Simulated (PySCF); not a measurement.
A series of substituents X on one scaffold: formyl-X. Isolated molecules, 0 K electronic values unless said otherwise. One relaxed conformer stands for each flexible species; it need not be the lowest. Strings in code marks are SMILES.

Method: M06-2X/def2-TZVP // B3LYP-D3(BJ)/def2-TZVP (PySCF). All candidates: neutral, multiplicity 1. Excitations are Tamm–Dancoff values on a coarser integration grid. The basis has no diffuse functions, so Rydberg states are missing or too high.

```yaml
HOMO: -9.47 eV
T1 excitation (TDA): 3.30 eV
S1 excitation (TDA): 3.84 eV
```

Q: Identify which member has these values.
A. `NC(=O)C=O` (O–C–C–O torsion 180°)
B. `O=CC=O` (O–C–C–O torsion 180°)
C. `C=O`
D. `O=CB(O)O`

A: C, `C=O`. The others give `NC(=O)C=O` (O–C–C–O torsion 180°): -9.26 eV, 2.85 eV, 3.33 eV; `O=CC=O` (O–C–C–O torsion 180°): -9.44 eV, 2.19 eV, 2.69 eV; `O=CB(O)O`: -9.07 eV, 2.52 eV, 3.11 eV
